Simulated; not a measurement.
# AlCO+ (triplet): wave-function methods side by side, def2-QZVPP

One table from this session's results is given with a row withheld; the runs are named, their logs left out.

The runs use an electronic-structure code, Gaussian basis; def2-QZVPP, core rule «outside noble gas», up to 7 orbitals frozen.

The runs, in order: UHF; ROHF; CCSD(T) on UHF.

3 further runs of the same task are left out: 1 that didn't finish, 2 set aside as unsound or not needed.

## The geometry

The geometry is a PBE0/def2-TZVP stationary point (not a proven minimum) of the parent state, kept for this charge and spin.

3 atoms, charge 1, spin multiplicity 3.

Atoms are counted from 1 here; the program's logs count them from 0.

Bond lengths: C1–Al2 1.893 Å, Al2–O3 1.598 Å. Angles: C1–Al2–O3 180.0°.

Set-up of the first run:

Contents of in.yaml:

```yaml
crystal:
  periodic: [false, false, false]
  atoms:
    - {symbol: C, position_ang: [0.000000, 0.000000, 1.794300]}
    - {symbol: Al, position_ang: [0.000000, 0.000000, -0.098300]}
    - {symbol: O, position_ang: [0.000000, 0.000000, -1.696000]}
basis:
  gaussian: {orbitals: "def2-QZVPP.json"}
total_charge: 1
magnetization: {spin_polarized: true, initial_magnetization: 2}
hamiltonian: {xc: hf}
output: {orbitals: {seedname: orbitals}}
```

Started as:

```
$ dft run in.yaml --threads 1 --pin off --events-out ev --progress --plain --max-ram 2393MiB
```

Among the steps run: UHF; ROHF; CCSD(T) on UHF.

One of the session's tables, all rows but one given; the rest of the session is left out.

```
  method  from UCCSD(T) (kJ/mol)
    ROHF                 +1108.0
     UHF                  +931.4
    UMP2                       ?
   UCCSD                   +32.8
UCCSD(T)                       0
```

**Question.** Estimate the row for UMP2.

The run gave: from UCCSD(T) (kJ/mol): +100.2. In the column «from UCCSD(T) (kJ/mol)» it lies between UCCSD (+32.8) and UHF (+931.4).

Caveats from the session: The determinant is far from a pure spin state, so its energy mixes those of several spin states (harmless only where they are near-degenerate, as at dissociation). Warnings: spin contamination.

Run times: 3 timed runs behind this (inputs of 3 atoms) needed 22 to 58 s of wall time each, on 1 to 4 threads of Intel Xeon 6975P-C. Of these: CCSD(T)/def2-QZVPP, 58 s on 4 threads. The hosts were shared, and the program was a development build.
